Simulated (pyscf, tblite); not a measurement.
## Routes from HB=O (SMILES B=O) + HF (SMILES F)

Candidate steps break at most two bonds and form at most two. Each was searched with GFN2-xTB (tblite) first. PySCF, gas phase, ωB97X-D3(BJ)/def2-SVP geometries. Correlated levels are frozen-core, on RHF or UHF. ΔMP2 is the change of the MP2 total energy from the triple- to the quadruple-zeta basis. Energies: CCSD(T)/def2-TZVPP + ΔMP2(QZVPP), kJ/mol, from the separated reactants, singlet surface; ΔG‡ with ideal gas, 1 atm, RRHO with modes under 100 cm⁻¹ raised to 100, one conformer, R ln 2 for chiral ones without a mode under 150 cm⁻¹.

```json
[
 {"products": "HO–BH–F", "type": "addition across a multiple bond or ene-type step", "ΔE‡": "54.9", "ΔE": "-194.8", "ΔG‡ 298 K": "86.8", "ΔG‡ 900 K": "165.1", "ν‡ (cm⁻¹)": "1076i"},
 {"products": "HB=O + HF", "type": "four-centre exchange", "ΔE‡": "306.8", "ΔE": "0.0", "ΔG‡ 298 K": "328.0", "ΔG‡ 900 K": "400.6", "ν‡ (cm⁻¹)": "2592i"}
]
```

Row 1: On the reactant side the descent ends in a complex, 24.6 kJ/mol under the separated species and 63.8 kJ/mol under the saddle at ωB97X-D3(BJ)/def2-TZVP. 

Candidates for which no direct saddle was found, with how the search ended (this doesn't prove that none exists):
- B–OH + HF: search ended on a saddle between other species

Plain bond fissions and candidates not yet searched are not listed, and one of them may be faster. Each barrier is that of the saddle found; lower ones may exist. The CCSD(T) − MP2 part came from the unnamed code, without density fitting, on the same reference.
